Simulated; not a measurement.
Input file:

```yaml
crystal:
  periodic: [false, false, false]
  atoms:
    - {symbol: Be, position_ang: [-0.985128, 0.000000, 0.588679]}
    - {symbol: Be, position_ang: [0.760378, 0.000000, -0.588679]}
    - {symbol: H, position_ang: [0.132015, 0.000000, 1.342202]}
    - {symbol: H, position_ang: [1.877521, 0.000000, -1.342202]}
basis:
  gaussian: {orbitals: 6-31G}
correlation: {method: fci, electrons: outside_noble_gas}
```

```sh
$ dft run in.yaml --threads 1 --pin off --events-out ev --progress --plain --max-ram 2393MiB
```

Log:

```
502 factors; integrals over basis functions are off by at most 1.6e-7 eV
mean field evaluation 1: about -822.9723 eV, gradient 9.8e0 eV
mean field evaluation 2: about -822.9676 eV, gradient 9.8e0 eV
mean field evaluation 4: about -823.9463 eV, gradient 8.5e-1 eV
mean field evaluation 8: about -823.9721 eV, gradient 1.6e-2 eV
mean field -823.97204891 eV, -30.2804142890 hartree, gradient 2.4e-6 eV, S^2 0.000000; 0 other end points of the search recorded, 0 dependent functions left out; unrestricted orbitals would lower it
mean field evaluation 16: about -823.9545 eV, gradient 6.2e0 eV
2 core orbitals not correlated: weight in the atoms' cores, before any rotation towards them, 1.000 or more for the frozen orbitals, at most 0.000 for the correlated occupied ones
reference -823.97204891 eV, -30.2804142890 hartree; 3, 3 occupied and 17, 17 virtual orbitals, 502 factors
state -826.11571763 eV, -30.3591926616 hartree
Total energy: -826.11571763 eV, -30.3591926616 hartree
```

Ran on 1 thread of INTEL XEON PLATINUM 8581C, shared host: 1.9 s wall, 0.14 GiB peak host memory.

Hardware: one thread of Intel Xeon Platinum 8581C. The machine was shared with other jobs. The program was a development build.
